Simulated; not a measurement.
Born–Oppenheimer molecular dynamics of C2H3B (6 atoms, charge 0, multiplicity 1). It starts from a relaxed structure.

All numbers below come from an electronic-structure code, RKS PBE-D4/def2-SVP.

```yaml
ensemble: NVT, Langevin thermostat
time_step: 0.5 fs
steps_asked: 250
set_temperature: 500 K
friction: 0.02 /fs
masses: H 2.014 u
seed: 496994
```

First frame:

```xyz
6
Properties=species:S:1:pos:R:3
B -0.883 0.039 -0.238
C 0.560 -0.102 -0.565
C 0.228 0.037 0.750
H -2.045 0.104 -0.539
H 1.460 -0.226 -1.187
H 0.721 0.084 1.732
```

What does the run give?

The run went to its last step.

```
steps done                                               : 250
time covered                                             : 125 fs
mean temperature over the second half                    : 563 K
spread of the potential energy over the second half      : 18.1 meV per atom
mean potential energy of the second half above the start : 57.4 meV per atom
```

The mean temperature of the second half is 13 % above the set value. A run of 0.12 ps of so small a system gives no equilibrium averages.

What happens to the structure?

The same pairs are bonded in the first frame and the last. Pairs count as bonded within 1.25 times the sum of covalent radii (0.12 Å more for H–H). This is one draw of velocities; another would differ in detail.

How do temperature and energy run in time?


| time (fs) | T (K) | potential energy less start (eV) |
| --- | --- | --- |
| 0.0 | 417 | 0.000 |
| 6.0 | 218 | 0.163 |
| 12.0 | 191 | 0.201 |
| 18.0 | 272 | 0.144 |
| 24.0 | 517 | 0.113 |
| 30.0 | 340 | 0.225 |
| 36.0 | 387 | 0.194 |
| 42.0 | 544 | 0.186 |
| 48.0 | 426 | 0.286 |
| 54.0 | 269 | 0.422 |
| 60.0 | 645 | 0.147 |
| 66.0 | 481 | 0.323 |
| 72.0 | 387 | 0.415 |
| 78.0 | 356 | 0.348 |
| 84.0 | 691 | 0.204 |
| 90.0 | 701 | 0.283 |
| 96.0 | 320 | 0.620 |
| 102.0 | 585 | 0.342 |
| 108.0 | 630 | 0.352 |
| 114.0 | 729 | 0.230 |
| 120.0 | 577 | 0.346 |

Run time: 2.7 min on 1 CPU thread of a shared host.
